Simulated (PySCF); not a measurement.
# B3LYP/6-31G run of NH3 (ammonia)

What is the vertical singlet–triplet gap of NH3 (ammonia) at B3LYP/6-31G? Input form: a Python script.

The results are computed with PySCF 2.14.0.

4 further runs of the same task are left out: 4 set aside as unsound or not needed.

## 1. The molecule

The species is NH3 (4 atoms), meant as a singlet with charge 0. As SMILES, `N`. Geometry: relaxed at GFN2-xTB.

Bond lengths: N1–H2 1.013 Å, N1–H3 1.013 Å, N1–H4 1.013 Å. Angles: H2–N1–H3 107.7°, H2–N1–H4 107.7°, H3–N1–H4 107.7°.

## 2. The energy at B3LYP/6-31G

The input, input.xyz:

```xyz
4
H3N
N     -0.068160     0.242830     0.108060
H      0.491930    -0.300470     0.753380
H     -0.891960    -0.300620    -0.118350
H      0.468190     0.358250    -0.743090
```

The input, run.py:

```python
# N
from pyscf import gto, dft

molecule = gto.M(
    atom='input.xyz',
    max_memory=1860,
    verbose=3,
    basis='6-31g',
)

ks = dft.RKS(molecule, xc='b3lyp')
ks.grids.level = 5
ks.conv_tol = 1e-10
ks.kernel()
if not ks.converged:
    ks = ks.newton().run(ks.mo_coeff, ks.mo_occ)

e_tot = ks.e_tot
print(f'total energy: {e_tot:.8f} hartree')
```

On the command line:

```bash
OMP_NUM_THREADS=1 python run.py
```

Output:

```text
converged SCF energy = -56.5295105544326
total energy: -56.52951055 hartree
```

It took 1.4 s on 1 thread of Arm Neoverse V2, shared host; peak memory 0.16 GiB.

## 3. The triplet, same level

The input, run.py:

```python
from pyscf import gto, dft

system = gto.Mole()
system.atom = '''
N     -0.068160     0.242830     0.108060
H      0.491930    -0.300470     0.753380
H     -0.891960    -0.300620    -0.118350
H      0.468190     0.358250    -0.743090
'''
system.spin = 2
system.basis = '6-31g'
system.verbose = 3
system.max_memory = 1860
system.build()

mf = dft.UKS(system)
mf.xc = 'b3lyp'
mf.conv_tol = 1e-10
mf.grids.level = 5
mf.kernel()
if not mf.converged:
    mf = mf.newton().run(mf.mo_coeff, mf.mo_occ)

e_tot = mf.e_tot
print('E = %.10f Eh' % e_tot)
```

On the command line:

```bash
OMP_NUM_THREADS=1 python run.py
```

Output:

```text
WARN: HOMO 0.043105926667983 >= LUMO -0.326856210885573

WARN: HOMO -0.0332544915771908 >= LUMO -0.241434836820094

WARN: HOMO -0.0278676391777011 >= LUMO -0.223163949017983

WARN: HOMO -0.0276406389685591 >= LUMO -0.224432864956652

WARN: HOMO -0.0278812841482701 >= LUMO -0.224381911715354

WARN: HOMO -0.0278233642076158 >= LUMO -0.224379466703412

WARN: HOMO -0.0278231473143127 >= LUMO -0.224374490281728

WARN: HOMO -0.0278234793722372 >= LUMO -0.224375020553872

WARN: HOMO -0.027823476366531 >= LUMO -0.224375006851549

converged SCF energy = -56.271511095041  <S^2> = 2.0006459  2S+1 = 3.0004306
E = -56.2715110950 Eh
```

It took 2.2 s on 1 thread of Arm Neoverse V2, shared host; peak memory 0.17 GiB.

## 4. Summary of results

At B3LYP/6-31G:

| quantity | value |
| --- | --- |
| singlet: total energy | -56.52951 Eh |
| singlet: dipole moment | 2.18 D |
| singlet: HOMO energy | -6.42 eV |
| singlet: LUMO energy | 2.07 eV |
| singlet: HOMO–LUMO gap | 8.49 eV |
| triplet: total energy | -56.27151 Eh |
| triplet: dipole moment | 0.24 D |
| triplet: HOMO energy (highest over α and β) | -0.76 eV |
| triplet: ⟨S²⟩ | 2.001 |
| vertical energy of the triplet above the singlet | 7.021 eV |

What this shows: At this shape the triplet lies 7.02 eV (162 kcal/mol) above the singlet. Mulliken charges (singlet) run from -0.81 on N1 to +0.27 on H2.
